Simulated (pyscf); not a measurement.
**Routes from H₃C–InH₂ (SMILES [CH3][InH2]) + HCl (SMILES Cl)**

Candidate steps break at most two bonds and form at most two. Each was searched with GFN2-xTB (tblite) first. PySCF, gas phase, ωB97X-D3(BJ)/def2-SVP geometries. Energies: ωB97M-D3(BJ)/def2-TZVP, kcal/mol, from the separated reactants, singlet surface; ΔG‡ with ideal gas, 1 atm, RRHO with modes under 100 cm⁻¹ raised to 100, one conformer, R ln 2 for chiral ones without a real mode under 150 cm⁻¹. This also counts the frozen rotamer of H₃C–InH₂ as chiral, though its methyl group turns almost freely and the molecule isn't chiral, so each ΔG‡ is too high by RT ln 2.

```json
[
 {"products": "H₃C–InH–Cl + H₂", "type": "four-centre exchange", "ΔE‡": "2.1", "ΔE": "-27.9", "ΔG‡ 298 K": "12.1", "ΔG‡ 900 K": "33.4", "ν‡ (cm⁻¹)": "962i"},
 {"products": "CH₄ + Cl–InH₂", "type": "four-centre exchange", "ΔE‡": "5.9", "ΔE": "-38.5", "ΔG‡ 298 K": "15.8", "ΔG‡ 900 K": "37.5", "ν‡ (cm⁻¹)": "982i"}
]
```

Row 1: On the reactant side the descent ends in an adduct with a Cl–In contact, 7.2 kcal/mol under the separated species and 5.8 kcal/mol under the saddle at ωB97X-D3(BJ)/def2-TZVP. Row 2: On the reactant side the descent ends in an adduct with a Cl–In contact, 7.1 kcal/mol under the separated species and 9.9 kcal/mol under the saddle at ωB97X-D3(BJ)/def2-TZVP. On the product side the descent ends in a complex, 4.0 kcal/mol under the separated species and 47.2 kcal/mol under the saddle at ωB97X-D3(BJ)/def2-TZVP. 

Candidates for which no direct saddle was found, with how the search ended (this doesn't prove that none exists):
- Cl–CH₂–InH₂ + H₂: search ended on a saddle between other species

Plain bond fissions and candidates not yet searched are not listed, and one of them may be faster. Each barrier is that of the saddle found; lower ones may exist. Elements past Kr carry the def2 core potentials, without spin-orbit coupling.
